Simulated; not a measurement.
hcp Mg was calculated with PBEsol (PAW).

Settings: plane-wave cutoff 520 eV, 18×18×8 k mesh (along the axes of the cell as run), Fermi–Dirac smearing 0.1 eV, perturbation theory, scalar-relativistic PAW data made under PBE.

Computed at the level's own relaxed cell.

```cif
data_Mg2
_chemical_formula_sum 'Mg2'
_space_group_name_H-M_alt 'P 1'
_space_group_IT_number 1
_cell_length_a 3.17886
_cell_length_b 3.17886
_cell_length_c 5.14478
_cell_angle_alpha 90.000
_cell_angle_beta 90.000
_cell_angle_gamma 120.000
loop_
_space_group_symop_operation_xyz
  'x, y, z'
loop_
_atom_site_label
_atom_site_type_symbol
_atom_site_fract_x
_atom_site_fract_y
_atom_site_fract_z
_atom_site_occupancy
Mg1 Mg 0.66667 0.33333 0.75000 1
Mg2 Mg 0.33333 0.66667 0.25000 1
```

Harmonic phonon frequencies (cm⁻¹; i marks an imaginary mode):

```tsv
q point	frequencies
Γ	0 0 0 128 128 254
M	…
K	172 172 191 198 198 230
A	…
L	157 157 160 160 249 249
H	139 139 211 211 233 233
```

Problem. Fill in the missing entries.

Solution. 
- M, frequencies: 125 136 187 205 227 239
- A, frequencies: 95 95 95 95 181 181

No imaginary mode appears at these points.
